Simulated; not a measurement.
Job for the program: R-CCSD(T)/cc-pV(Q+d)Z on Si2H6 (SMILES [SiH3][SiH3]), a point of a torsion scan. Files ending in .json are basis or fitting sets from the Basis Set Exchange.

Input:
```yaml
crystal:
  periodic: [false, false, false]
  atoms:
    - {symbol: Si, position_ang: [-1.14927453, 0.08997136, -0.00940761]}
    - {symbol: Si, position_ang: [1.15083982, -0.06880995, -0.02561986]}
    - {symbol: H, position_ang: [-1.77579567, -0.72536500, -1.05421546]}
    - {symbol: H, position_ang: [-1.61890242, 1.46185991, -0.22493400]}
    - {symbol: H, position_ang: [-1.73490759, -0.34898130, 1.26068354]}
    - {symbol: H, position_ang: [1.68730500, -0.32354939, -1.36590266]}
    - {symbol: H, position_ang: [1.64440407, -1.15533683, 0.82577817]}
    - {symbol: H, position_ang: [1.80224505, 1.15437590, 0.45215751]}
basis:
  gaussian:
    orbitals: cc-pV_Q+d_Z.json
magnetization: {spin_polarized: false}
correlation: {method: ccsd_t, electrons: outside_noble_gas}
scf: {lower_state_search: off}
```

Program output:

```
WARN dft: RAYON_NUM_THREADS=2 ignored (pool sized by the plan → 2); use --threads N
Functional definition: HF
these checks for a lower state are left out or cut short: stability, starts, cluster_reference, orbital_swaps, neighbouring_geometries, increment
integrals: 2.89 GiB planned
1804 factors; integrals over basis functions are off by at most 8.4e-4 eV
mean field: 1.24 GiB planned
mean field evaluation 1: about -15818.8190 eV, gradient 1.4e1 eV
mean field evaluation 2: about -15818.9008 eV, gradient 1.4e1 eV
mean field evaluation 4: about -15820.1617 eV, gradient 6.7e-1 eV
mean field evaluation 8: about -15820.1625 eV, gradient 3.1e-2 eV
mean field -15820.16252346 eV, -581.3802494460 hartree, gradient 1.1e-6 eV, S^2 0.000000; 0 other end points of the search recorded, 0 dependent functions left out
10 core orbitals not correlated
reference -15820.16252346 eV, -581.3802494460 hartree; 7, 7 occupied and 291, 291 virtual orbitals, 1804 factors
second order -7.71339916 eV of doubles, -0.00000000 eV of singles
coupled cluster: 3.26 GiB planned
cycle   1  -8.60269387 eV  change   -8.9e-1 eV  update   7.3e-2
cycle   2  -8.95950660 eV  change   -3.6e-1 eV  update   2.5e-2
cycle   3  -8.97628337 eV  change   -1.7e-2 eV  update   7.1e-3
cycle   4  -8.97107998 eV  change    5.2e-3 eV  update   2.6e-3
cycle   5  -8.97051996 eV  change    5.6e-4 eV  update   7.1e-4
cycle   6  -8.97043899 eV  change    8.1e-5 eV  update   1.9e-4
cycle   7  -8.97043573 eV  change    3.3e-6 eV  update   4.4e-5
cycle   8  -8.97045642 eV  change   -2.1e-5 eV  update   1.3e-5
cycle   9  -8.97045918 eV  change   -2.8e-6 eV  update   3.4e-6
perturbative correction -0.28113097 eV, -0.0103313726 hartree
Total energy: -15829.41411361 eV, -581.7202391130 hartree
Checks for a lower state left out: stability, starts, cluster_reference, orbital_swaps, neighbouring_geometries, increment
```

The calculation finished and met its thresholds.

Cost: around 26 core-minutes (rough).
